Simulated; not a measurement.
Born–Oppenheimer molecular dynamics of C$_{2}$H$_{7}$B (10 atoms, charge 0, multiplicity 1). It goes on from the last frame of an earlier run, with new velocities.

Level of theory: RKS B3LYP/6-31G.

```yaml
ensemble: NVT, Langevin thermostat
time_step: 0.5 fs
steps_asked: 250
set_temperature: 500 K
friction: 0.001 /fs
seed: 420982
```

First frame:

```xyz
10
Properties=species:S:1:pos:R:3
B 0.017 0.035 -0.014
C -0.037 0.138 1.557
H -0.647 1.014 1.879
H -0.528 -0.721 1.890
H 0.929 0.176 1.998
H 1.056 0.116 -0.606
C -1.370 -0.177 -0.730
H -1.364 -0.939 -1.455
H -2.112 -0.389 -0.018
H -1.589 0.702 -1.275
```

Task: What does the run give?

Result: The run went to its last step.

- steps done: 250
- time covered: 125 fs
- mean temperature over the second half: 406 K
- spread of the potential energy over the second half: 7.9 meV per atom
- mean potential energy of the second half above the start: 11.5 meV per atom

The mean temperature of the second half is 19 % below the set value. A run of 0.12 ps of so small a system gives no equilibrium averages. Limits of this set-up: no polarisation functions.

Task: What happens to the structure?

Result: The same pairs are bonded in the first frame and the last. Pairs count as bonded within 1.25 times the sum of covalent radii (0.12 Å more for H–H). The details hang on the random start.

Task: How do temperature and energy run in time?

Result: 
```
time (fs)  T (K)  potential energy less start (eV)
      0.0    450                             0.000
     10.0    467                             0.013
     20.0    548                            -0.047
     30.0    433                             0.074
     40.0    301                             0.270
     50.0    382                             0.157
     60.0    442                             0.054
     70.0    475                             0.023
     80.0    387                             0.113
     90.0    287                             0.222
    100.0    368                             0.154
    110.0    494                             0.022
    120.0    523                             0.029
```

The run took 5.9 min on 1 thread of Arm Neoverse V1 (shared host), peak memory 0.093 GiB.
